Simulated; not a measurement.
Species: BH₃, net charge 0, singlet state. SMILES: B

Atoms: B1, H2, H3, H4. Bonds: B1-H2, B1-H3, B1-H4.

Optimised bond lengths (Å) and angles (degrees) at several levels: PBE/def2-TZVP with the program; B3LYP-D3(BJ)/def2-TZVP with the program; wB97X-V/def2-TZVP with the program.

```
coordinate  PBE/def2-TZVP  B3LYP-D3(BJ)/def2-TZVP  wB97X-V/def2-TZVP
----------  -------------  ----------------------  -----------------
B1-H2               1.199                   1.189              1.194
H2-B1-H3            120.0                   120.0              120.0
```
